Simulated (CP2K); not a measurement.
# CH3BO (SMILES B1CO1), step by step, part 2 of 2

CP2K 2026.2. The steps go on from the part before.

### 3 Vibrational wavenumbers at PM3 (run 2)

The input, qs.inp:

```
&GLOBAL
    PROJECT qs
    RUN_TYPE VIBRATIONAL_ANALYSIS
    PRINT_LEVEL LOW
&END GLOBAL

&FORCE_EVAL
    METHOD QS
    &DFT
        &QS
            METHOD PM3
            EPS_DEFAULT 1.0E-10
            &SE
                &COULOMB
                    CUTOFF [angstrom] 50
                    RC_RANGE [angstrom] 0
                &END COULOMB
                &EXCHANGE
                    CUTOFF [angstrom] 50
                    RC_RANGE [angstrom] 0
                &END EXCHANGE
            &END SE
        &END QS
        # cluster boundary conditions
        &POISSON
            PERIODIC NONE
            POISSON_SOLVER ANALYTIC
        &END POISSON
        # self-consistent field
        &SCF
            SCF_GUESS ATOMIC
            EPS_SCF 1.0E-08
            MAX_SCF 100
            ADDED_MOS 2
            &DIAGONALIZATION
                ALGORITHM STANDARD
            &END DIAGONALIZATION
            &MIXING
                METHOD DIRECT_P_MIXING
                ALPHA 0.4
            &END MIXING
        &END SCF
        &PRINT
            &MOMENTS
                PERIODIC F
                REFERENCE COM
                MAX_MOMENT 1
            &END MOMENTS
            &MULLIKEN OFF
            &END MULLIKEN
            &HIRSHFELD OFF
            &END HIRSHFELD
        &END PRINT
    &END DFT
    # atoms, cell and kinds
    &SUBSYS
        # box in angstrom
        &CELL
            ABC 18.8 18.1 18.3
            PERIODIC NONE
        &END CELL
        &COORD
            B      8.660082     8.729387     8.523516
            C      9.872319     9.357153     9.222014
            O      8.706520    10.060365     8.850067
            H      7.951252     7.931035     8.014367
            H     10.781616     9.626487     8.678724
            H     10.041982     9.256127    10.297020
        &END COORD
        &TOPOLOGY
            &CENTER_COORDINATES
            &END CENTER_COORDINATES
        &END TOPOLOGY
    &END SUBSYS
&END FORCE_EVAL

&VIBRATIONAL_ANALYSIS
    DX 0.005
    INTENSITIES T
    NPROC_REP 1
    # extra output
    &PRINT
        &PROGRAM_RUN_INFO ON
        &END PROGRAM_RUN_INFO
    &END PRINT
&END VIBRATIONAL_ANALYSIS
```

On the command line:

```
$ OMP_NUM_THREADS=1 cp2k.psmp -i qs.inp -o qs.out
```

Log, cut to the lines that bear on the results:

```text
CP2K| version string:                                       CP2K version 2026.2
[...]
 GLOBAL| Method name                                                        CP2K
[...]
 GLOBAL| Run type                                           VIBRATIONAL_ANALYSIS
[...]
                             - Atoms:                                          6
[...]
                             - Spherical basis functions:                     15
[...]
  Dipole moment [Debye]
    X=   -0.00159772 Y=   -0.00088862 Z=   -0.00277039     Total=     0.00331925
 VIB|
[...]
 VIB|Frequency (cm^-1)  5.7623553558E+02    6.6459585410E+02    7.9150546618E+02
 VIB|IR int (KM/Mole)   7.6114341816E+01    3.1863553543E-01    3.0493266715E+01
[...]
 VIB|Frequency (cm^-1)  1.0988675132E+03    1.2751279478E+03    1.4848881350E+03
 VIB|IR int (KM/Mole)   1.4563285312E+01    2.8183597835E+01    6.4555134063E+01
[...]
 VIB|Frequency (cm^-1)  2.7662653668E+03    3.0582978961E+03    3.0681289075E+03
 VIB|IR int (KM/Mole)   2.0005871323E+01    1.9852153842E+00    7.7269145270E+00
[...]
```

It took 3 s on 1 thread of Intel Xeon Platinum 8488C (Sapphire Rapids), shared host; peak memory 0.19 GiB.

### 4 Outcome

This closing draws on all 2 parts.

```
                               quantity           value
    run 1, PM3: total energy at the end    -18.96447 Eh
              run 1, PM3: dipole moment          1.23 D
          run 1, PM3: heat of formation  -34.4 kcal/mol
 run 2, PM3: lowest harmonic wavenumber        576 cm⁻¹
run 2, PM3: highest harmonic wavenumber       3068 cm⁻¹
          run 2, PM3: zero-point energy    105.7 kJ/mol
```

In words: The optimisation (run 1, PM3) took 17 steps. All 12 modes (run 2, PM3) are real, so the shape is a minimum at this level.
